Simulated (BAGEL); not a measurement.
**C2H6O2 (ethane-1,1-diol) at 4 levels**

Wanted: a comparison of 4 runs (HF/6-31G*, B3LYP/6-31G*, PBE0/6-31G*, RI-MP2/6-31G*) of C2H6O2 (ethane-1,1-diol). 

The calculation is run with BAGEL 1.2.2.

21 further runs of the same task are left out: 5 that didn't finish, 16 set aside as unsound or not needed.

## 1. The molecule

C2H6O2: 10 atoms, total charge 0, spin state singlet. As SMILES, `CC(O)O`. Geometry: relaxed at PBE0-D4/def2-TZVP. This is one conformer, not always the lowest.

Bond lengths: C1–C2 1.508 Å, C2–O3 1.403 Å, C2–O4 1.402 Å, C1–H5 1.090 Å, C1–H6 1.091 Å, C1–H7 1.094 Å, C2–H8 1.097 Å, O3–H9 0.962 Å, O4–H10 0.964 Å. Some angles: C1–C2–O3 107.2°, C1–C2–O4 112.8°, O3–C2–O4 111.3°, C1–C2–H8 110.8°, O3–C2–H8 110.6°, O4–C2–H8 104.1°, C2–C1–H5 110.0°, C2–C1–H6 110.6°, C2–C1–H7 109.8°, C2–O3–H9 107.5°.

## 2. The energy at HF/6-31G(d) (density fitting with qzvpp-jkfit, spherical functions) (run 1)

Input file hf.json:

```json
{ "bagel": [

{
  "title": "molecule",
  "basis": "6-31gs.json",
  "df_basis": "qzvpp-jkfit",
  "angstrom": "true",
  "geometry": [
    { "atom": "C", "xyz": [   -0.477000,    0.980100,   -0.151400 ] },
    { "atom": "C", "xyz": [   -0.101200,   -0.477300,   -0.059500 ] },
    { "atom": "O", "xyz": [    0.155000,   -0.755600,    1.291500 ] },
    { "atom": "O", "xyz": [    0.997500,   -0.807800,   -0.865500 ] },
    { "atom": "H", "xyz": [   -0.674600,    1.250100,   -1.189100 ] },
    { "atom": "H", "xyz": [   -1.364700,    1.185600,    0.448200 ] },
    { "atom": "H", "xyz": [    0.341100,    1.597900,    0.230000 ] },
    { "atom": "H", "xyz": [   -0.911500,   -1.113000,   -0.438100 ] },
    { "atom": "H", "xyz": [    0.393800,   -1.685300,    1.355000 ] },
    { "atom": "H", "xyz": [    1.724700,   -0.225900,   -0.618500 ] }
  ]
},
{ "title": "hf" },
{ "title": "print", "file": "orbitals.molden", "orbitals": "true" }

]}
```

The basis set 6-31G* is read from a file made from the Basis Set Exchange's data (not shown).

Started as:

```sh
$ BAGEL_NUM_THREADS=1 BAGEL hf.json > hf.out
```

The log of the run:

```text
* using 1 threads per process

  ===============================================================
  ===============================================================

  *** Geometry ***

  { "atom" : "C", "xyz" : [     -0.901399,      1.852121,     -0.286105 ] },
  { "atom" : "C", "xyz" : [     -0.191240,     -0.901966,     -0.112439 ] },
  { "atom" : "O", "xyz" : [      0.292908,     -1.427877,      2.440581 ] },
  { "atom" : "O", "xyz" : [      1.885002,     -1.526521,     -1.635558 ] },
  { "atom" : "H", "xyz" : [     -1.274809,      2.362347,     -2.247073 ] },
  { "atom" : "H", "xyz" : [     -2.578909,      2.240459,      0.846975 ] },
  { "atom" : "H", "xyz" : [      0.644586,      3.019593,      0.434637 ] },
  { "atom" : "H", "xyz" : [     -1.722485,     -2.103265,     -0.827889 ] },
  { "atom" : "H", "xyz" : [      0.744174,     -3.184755,      2.560579 ] },
  { "atom" : "H", "xyz" : [      3.259211,     -0.426889,     -1.168796 ] },

  Number of auxiliary basis functions:      412

  Since a DF basis is specified, we compute 2- and 3-index integrals:
    o Being stored without compression. Storage requirement is 0.015 GB

  Number of basis functions:       68
  Number of electrons      :       34

    * METHOD: MOLECULE                             0.16

  *** RHF ***

  === Nuclear Repulsion ===
   136.2675452299

      * DIIS with orbital gradients will be used.

  === RHF iteration (6-31gs.json) ===
      0       -228.70995843          0.02527531           0.03
      1       -228.88088036          0.01341439           0.03
      2       -228.93878226          0.00200319           0.03
      3       -228.94043676          0.00046624           0.03
      4       -228.94052349          0.00009528           0.03
      5       -228.94052953          0.00002452           0.03
      6       -228.94053003          0.00000612           0.03
      7       -228.94053005          0.00000162           0.03
      8       -228.94053005          0.00000059           0.03
      9       -228.94053006          0.00000021           0.03
     10       -228.94053006          0.00000007           0.03
     11       -228.94053006          0.00000002           0.03
     12       -228.94053006          0.00000001           0.03
    * SCF iteration converged.

    * Permanent dipole moment:
           (   -0.047693,    -0.071910,     0.007040) a.u.

    * METHOD: HF                                   0.48

    * METHOD: PRINT                                0.01

  ===============================================================
```

Run time: 0.78 s. Hardware: 1 thread of Arm Neoverse V1, shared host.

## 3. The energy at B3LYP/6-31G(d) (density fitting with qzvpp-jkfit, spherical functions) (run 2)

Input file calc.json:

```json
{ "bagel" : [

{
  "title" : "molecule",
  "basis" : "6-31gs.json",
  "df_basis" : "qzvpp-jkfit",
  "angstrom" : true,
  "geometry" : [
    { "atom" : "C", "xyz" : [   -0.477000,    0.980100,   -0.151400 ] },
    { "atom" : "C", "xyz" : [   -0.101200,   -0.477300,   -0.059500 ] },
    { "atom" : "O", "xyz" : [    0.155000,   -0.755600,    1.291500 ] },
    { "atom" : "O", "xyz" : [    0.997500,   -0.807800,   -0.865500 ] },
    { "atom" : "H", "xyz" : [   -0.674600,    1.250100,   -1.189100 ] },
    { "atom" : "H", "xyz" : [   -1.364700,    1.185600,    0.448200 ] },
    { "atom" : "H", "xyz" : [    0.341100,    1.597900,    0.230000 ] },
    { "atom" : "H", "xyz" : [   -0.911500,   -1.113000,   -0.438100 ] },
    { "atom" : "H", "xyz" : [    0.393800,   -1.685300,    1.355000 ] },
    { "atom" : "H", "xyz" : [    1.724700,   -0.225900,   -0.618500 ] }
  ]
},
{
  "title" : "ks",
  "xc_func" : "b3lyp"
},
{
  "title" : "print",
  "file" : "orbitals.molden",
  "orbitals" : true
}

]}
```

The basis set 6-31G* is read from a file made from the Basis Set Exchange's data (not shown).

Started as:

```sh
$ BAGEL_NUM_THREADS=1 BAGEL calc.json > calc.out
```

The log of the run:

```text
* using 1 threads per process

  ===============================================================
  ===============================================================

  *** Geometry ***

  { "atom" : "C", "xyz" : [     -0.901399,      1.852121,     -0.286105 ] },
  { "atom" : "C", "xyz" : [     -0.191240,     -0.901966,     -0.112439 ] },
  { "atom" : "O", "xyz" : [      0.292908,     -1.427877,      2.440581 ] },
  { "atom" : "O", "xyz" : [      1.885002,     -1.526521,     -1.635558 ] },
  { "atom" : "H", "xyz" : [     -1.274809,      2.362347,     -2.247073 ] },
  { "atom" : "H", "xyz" : [     -2.578909,      2.240459,      0.846975 ] },
  { "atom" : "H", "xyz" : [      0.644586,      3.019593,      0.434637 ] },
  { "atom" : "H", "xyz" : [     -1.722485,     -2.103265,     -0.827889 ] },
  { "atom" : "H", "xyz" : [      0.744174,     -3.184755,      2.560579 ] },
  { "atom" : "H", "xyz" : [      3.259211,     -0.426889,     -1.168796 ] },

  Number of auxiliary basis functions:      412

  Since a DF basis is specified, we compute 2- and 3-index integrals:
    o Being stored without compression. Storage requirement is 0.015 GB

  Number of basis functions:       68
  Number of electrons      :       34

    * METHOD: MOLECULE                             0.16

  *** Kohn-Sham DFT ***

    * Removing 19729 points whose weight is below 1.00e-10
    * Grid points: 129331

  === Nuclear Repulsion ===
   136.2675452299

       - DIIS with orbital gradients will be used.

  === KS iteration (b3lyp / 6-31gs.json) ===
      0       -198.52594038          0.15243523           0.30
      1       -143.57069082          0.20738984           0.28
      2       -192.68810762          0.19021747           0.29
      3       -218.62524135          0.10662758           0.29
      4       -229.09975139          0.05568164           0.29
      5       -229.98630823          0.02905886           0.29
      6       -230.22329388          0.00979800           0.29
      7       -230.24977929          0.00376472           0.29
      8       -230.25428426          0.00074059           0.29
      9       -230.25444908          0.00011665           0.28
     10       -230.25445304          0.00003745           0.28
     11       -230.25445344          0.00001120           0.28
     12       -230.25445347          0.00000412           0.28
     13       -230.25445347          0.00000102           0.29
     14       -230.25445347          0.00000069           0.28
     15       -230.25445347          0.00000009           0.28
     16       -230.25445347          0.00000003           0.29
     17       -230.25445347          0.00000002           0.29
     18       -230.25445347          0.00000000           0.28
    * SCF iteration converged.

    * Permanent dipole moment:
           (   -0.090490,    -0.050011,    -0.014618) a.u.

    * METHOD: KS                                   6.13

    * METHOD: PRINT                                0.01

  ===============================================================
```

Wall time 6.6 s (1 thread of Arm Neoverse V1, shared host); peak memory 0.41 GiB.

## 4. The energy at PBE0/6-31G(d) (density fitting with qzvpp-jkfit, spherical functions) (run 3)

Input file input.json:

```json
{ "bagel": [

{
  "title": "molecule",
  "basis": "6-31gs.json",
  "df_basis": "qzvpp-jkfit",
  "angstrom": true,
  "geometry": [
    { "atom": "C", "xyz": [   -0.477000,    0.980100,   -0.151400 ] },
    { "atom": "C", "xyz": [   -0.101200,   -0.477300,   -0.059500 ] },
    { "atom": "O", "xyz": [    0.155000,   -0.755600,    1.291500 ] },
    { "atom": "O", "xyz": [    0.997500,   -0.807800,   -0.865500 ] },
    { "atom": "H", "xyz": [   -0.674600,    1.250100,   -1.189100 ] },
    { "atom": "H", "xyz": [   -1.364700,    1.185600,    0.448200 ] },
    { "atom": "H", "xyz": [    0.341100,    1.597900,    0.230000 ] },
    { "atom": "H", "xyz": [   -0.911500,   -1.113000,   -0.438100 ] },
    { "atom": "H", "xyz": [    0.393800,   -1.685300,    1.355000 ] },
    { "atom": "H", "xyz": [    1.724700,   -0.225900,   -0.618500 ] }
  ]
},
{
  "title": "ks",
  "xc_func": "pbe0"
},
{
  "title": "print",
  "file": "orbitals.molden",
  "orbitals": true
}

]}
```

The basis set 6-31G* is read from a file made from the Basis Set Exchange's data (not shown).

Started as:

```sh
$ BAGEL_NUM_THREADS=1 BAGEL input.json > input.out
```

The log of the run:

```text
* using 1 threads per process

  ===============================================================
  ===============================================================

  *** Geometry ***

  { "atom" : "C", "xyz" : [     -0.901399,      1.852121,     -0.286105 ] },
  { "atom" : "C", "xyz" : [     -0.191240,     -0.901966,     -0.112439 ] },
  { "atom" : "O", "xyz" : [      0.292908,     -1.427877,      2.440581 ] },
  { "atom" : "O", "xyz" : [      1.885002,     -1.526521,     -1.635558 ] },
  { "atom" : "H", "xyz" : [     -1.274809,      2.362347,     -2.247073 ] },
  { "atom" : "H", "xyz" : [     -2.578909,      2.240459,      0.846975 ] },
  { "atom" : "H", "xyz" : [      0.644586,      3.019593,      0.434637 ] },
  { "atom" : "H", "xyz" : [     -1.722485,     -2.103265,     -0.827889 ] },
  { "atom" : "H", "xyz" : [      0.744174,     -3.184755,      2.560579 ] },
  { "atom" : "H", "xyz" : [      3.259211,     -0.426889,     -1.168796 ] },

  Number of auxiliary basis functions:      412

  Since a DF basis is specified, we compute 2- and 3-index integrals:
    o Being stored without compression. Storage requirement is 0.015 GB

  Number of basis functions:       68
  Number of electrons      :       34

    * METHOD: MOLECULE                             0.16

  *** Kohn-Sham DFT ***

    * Removing 19729 points whose weight is below 1.00e-10
    * Grid points: 129331

  === Nuclear Repulsion ===
   136.2675452299

       - DIIS with orbital gradients will be used.

  === KS iteration (pbe0 / 6-31gs.json) ===
      0       -198.28921940          0.15195891           0.28
      1       -143.93175850          0.20501431           0.26
      2       -192.69717777          0.18967372           0.26
      3       -218.28764983          0.10693159           0.26
      4       -228.98996545          0.05235777           0.26
      5       -229.78031904          0.02638686           0.26
      6       -229.97789911          0.00806176           0.26
      7       -229.99682769          0.00253216           0.26
      8       -229.99879697          0.00062809           0.26
      9       -229.99890880          0.00017374           0.26
     10       -229.99891720          0.00005152           0.26
     11       -229.99891788          0.00001698           0.26
     12       -229.99891796          0.00000400           0.26
     13       -229.99891796          0.00000206           0.26
     14       -229.99891796          0.00000045           0.26
     15       -229.99891796          0.00000015           0.26
     16       -229.99891796          0.00000002           0.26
     17       -229.99891796          0.00000001           0.26
     18       -229.99891796          0.00000000           0.26
    * SCF iteration converged.

    * Permanent dipole moment:
           (   -0.090119,    -0.052651,    -0.013594) a.u.

    * METHOD: KS                                   5.68

    * METHOD: PRINT                                0.01

  ===============================================================
```

Run time: 6 s. Hardware: 1 thread of Arm Neoverse V1, shared host; peak memory 0.41 GiB.

## 5. The energy at RI-MP2/6-31G(d) (density fitting with qzvpp-jkfit, spherical functions) (run 4)

Input file calc.json:

```json
{ "bagel": [

{
  "title": "molecule",
  "basis": "6-31gs.json",
  "df_basis": "qzvpp-jkfit",
  "angstrom": true,
  "geometry": [
    { "atom": "C", "xyz": [   -0.477000,    0.980100,   -0.151400 ] },
    { "atom": "C", "xyz": [   -0.101200,   -0.477300,   -0.059500 ] },
    { "atom": "O", "xyz": [    0.155000,   -0.755600,    1.291500 ] },
    { "atom": "O", "xyz": [    0.997500,   -0.807800,   -0.865500 ] },
    { "atom": "H", "xyz": [   -0.674600,    1.250100,   -1.189100 ] },
    { "atom": "H", "xyz": [   -1.364700,    1.185600,    0.448200 ] },
    { "atom": "H", "xyz": [    0.341100,    1.597900,    0.230000 ] },
    { "atom": "H", "xyz": [   -0.911500,   -1.113000,   -0.438100 ] },
    { "atom": "H", "xyz": [    0.393800,   -1.685300,    1.355000 ] },
    { "atom": "H", "xyz": [    1.724700,   -0.225900,   -0.618500 ] }
  ]
},
{ "title": "hf", "charge": 0 },
{ "title": "mp2", "charge": 0, "ncore": 4 }

]}
```

The basis set 6-31G* is read from a file made from the Basis Set Exchange's data (not shown).

Started as:

```sh
$ BAGEL_NUM_THREADS=1 BAGEL calc.json > calc.out
```

The log of the run:

```text
* using 1 threads per process

  ===============================================================
  ===============================================================

  *** Geometry ***

  { "atom" : "C", "xyz" : [     -0.901399,      1.852121,     -0.286105 ] },
  { "atom" : "C", "xyz" : [     -0.191240,     -0.901966,     -0.112439 ] },
  { "atom" : "O", "xyz" : [      0.292908,     -1.427877,      2.440581 ] },
  { "atom" : "O", "xyz" : [      1.885002,     -1.526521,     -1.635558 ] },
  { "atom" : "H", "xyz" : [     -1.274809,      2.362347,     -2.247073 ] },
  { "atom" : "H", "xyz" : [     -2.578909,      2.240459,      0.846975 ] },
  { "atom" : "H", "xyz" : [      0.644586,      3.019593,      0.434637 ] },
  { "atom" : "H", "xyz" : [     -1.722485,     -2.103265,     -0.827889 ] },
  { "atom" : "H", "xyz" : [      0.744174,     -3.184755,      2.560579 ] },
  { "atom" : "H", "xyz" : [      3.259211,     -0.426889,     -1.168796 ] },

  Number of auxiliary basis functions:      412

  Since a DF basis is specified, we compute 2- and 3-index integrals:
    o Being stored without compression. Storage requirement is 0.015 GB

  Number of basis functions:       68
  Number of electrons      :       34

    * METHOD: MOLECULE                             0.16

  *** RHF ***

  === Nuclear Repulsion ===
   136.2675452299

      * DIIS with orbital gradients will be used.

  === RHF iteration (6-31gs.json) ===
      0       -228.70995843          0.02527531           0.03
      1       -228.88088036          0.01341439           0.03
      2       -228.93878226          0.00200319           0.03
      3       -228.94043676          0.00046624           0.03
      4       -228.94052349          0.00009528           0.03
      5       -228.94052953          0.00002452           0.03
      6       -228.94053003          0.00000612           0.03
      7       -228.94053005          0.00000162           0.03
      8       -228.94053005          0.00000059           0.03
      9       -228.94053006          0.00000021           0.03
     10       -228.94053006          0.00000007           0.03
     11       -228.94053006          0.00000002           0.03
     12       -228.94053006          0.00000001           0.03
    * SCF iteration converged.

    * Permanent dipole moment:
           (   -0.047693,    -0.071910,     0.007040) a.u.

    * METHOD: HF                                   0.49

  *** RHF ***

  === Nuclear Repulsion ===
   136.2675452299

      * DIIS with orbital gradients will be used.

  === RHF iteration (6-31gs.json) ===
      0       -228.94053006          0.00000000           0.03
    * SCF iteration converged.

    * Permanent dipole moment:
           (   -0.047693,    -0.071910,     0.007040) a.u.

  === DF-MP2 calculation ===

    * freezing 4 orbitals
    * 3-index integral transformation done
    * assembly done

      MP2 correlation energy:   -0.6131913814      0.03

      MP2 total energy:       -229.5537214364

    * METHOD: MP2                                  0.10

  ===============================================================
```

It took 0.86 s on 1 thread of Arm Neoverse V1, shared host.

## 6. The series

```
run                                                                  level  frozen core orbitals  energy (Eh)  dipole moment (D)  HOMO energy (eV)  LUMO energy (eV)  wall time
  1      HF/6-31G* (density fitting with qzvpp-jkfit, spherical functions)                     –  -228.940530               0.22            -12.30              6.11     0.78 s
  2   B3LYP/6-31G* (density fitting with qzvpp-jkfit, spherical functions)                     –  -230.254453               0.27             -7.40              2.17      6.6 s
  3    PBE0/6-31G* (density fitting with qzvpp-jkfit, spherical functions)                     –  -229.998918               0.27             -7.73              2.59        6 s
  4  RI-MP2/6-31G* (density fitting with qzvpp-jkfit, spherical functions)                     4  -229.553721                  –                 –                 –     0.86 s
```

## 7. Summary of results

| quantity | value |
| --- | --- |
| run 4: total energy | -229.55372 Eh |
| run 4: correlation energy (4 core orbitals frozen) | -613.2 mEh |

What this shows: Over runs 1, 2, 3 the dipole moment (its size) runs from 0.22 D (HF/6-31G*) to 0.27 D (PBE0/6-31G*). Over runs 1, 2, 3 the HOMO–LUMO gap runs from 9.57 eV (B3LYP/6-31G*) to 18.41 eV (HF/6-31G*). Exact exchange widens orbital gaps. Totals of different functionals can't be ranked against each other. All runs together took 14 s, the longest 6.6 s.
